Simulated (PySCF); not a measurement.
Compound: C3H4F2S.
Atom-mapped SMILES: `[F:1][C@@H:2]1[CH2:3][C@H:4]([F:5])[S:6]1` (hydrogens: H7 on C2; H8, H9 on C3; H10 on C4)

The closed-shell ground state was solved at several levels (PySCF, density fitting, gas phase, non-relativistic). Geometry: PBE0-D3(BJ)/def2-SVP; no solvent, vibrations or thermal averaging.

```json
{"level": "PBE0/pcSseg-1", "basis functions": "129", "total energy (Eh)": "-714.0611", "HOMO (eV)": "-7.51", "LUMO (eV)": "-0.34", "gap (eV)": "7.17", "dipole (D)": "2.92"}
{"level": "wB97X-D/pcSseg-2", "basis functions": "279", "total energy (Eh)": "-714.6315", "HOMO (eV)": "-9.38", "LUMO (eV)": "1.26", "gap (eV)": "10.64", "dipole (D)": "2.90"}
```

**Question.** Estimate the row for B3LYP/def2-SVPD, a basis of 165 functions; the other rows only guide the guess.

**Answer.** Total energy -714.2536 Eh, HOMO -7.33 eV, LUMO -0.85 eV, gap 6.48 eV, dipole 2.83 D.

**Question.** Over all these levels, which gives the widest orbital gap and which the narrowest?

**Answer.** wB97X-D/pcSseg-2 (range-separated hybrid) has the widest, 10.64 eV, and B3LYP/def2-SVPD (global hybrid, 20 % exact exchange) the narrowest, 6.48 eV. Functional and basis both differ between the two, so the spread mixes both effects.

**Question.** How far do the dipole and the HOMO energy spread over the levels?

**Answer.** The dipole runs from 2.83 to 2.92 D (mean 2.88 D) and the HOMO from -9.38 to -7.33 eV.

Note: wB97X-D ran without an empirical dispersion term, which enters the total energy and its gradient alone.

Wall-clock times with 10 atoms in the input: PBE0/pcSseg-1 NMR shielding, 10 s; TDDFT B3LYP/def2-SVPD, 33 s; wB97X-D/pcSseg-2 NMR shielding, 42 s. They ran on one thread (processor not recorded). This isn't a like-for-like benchmark.
